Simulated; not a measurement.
System: 1T (CdI2-type) TiSe2. Method: r²SCAN (plane waves, PAW).

Rigid layers of the crystal as relaxed at this level are moved apart or together:

```csv
run,k mesh,layer repeat (Å),energy against free layers (meV/Å²),gap on the mesh (eV)
1,12×12×6,5.71,1.44,0.000
2,12×12×6,5.86,-2.49,0.000
3,12×12×6,6.01,-4.66,0.000
4,12×12×6,6.21,-5.97,0.000
5,12×12×6,6.51,-5.81,0.000
6,12×12×6,7.01,-3.80,0.000
7,12×12×4,8.01,-0.95,0.000
8,12×12×4,10.01,-0.03,0.000
```

The lowest energy of these points lies at a layer repeat of 6.21 Å.

Spin–orbit coupling is not included.

Note: the cell comes from a level without a dispersion term, which matters for the spacing of layers, chains or molecules.
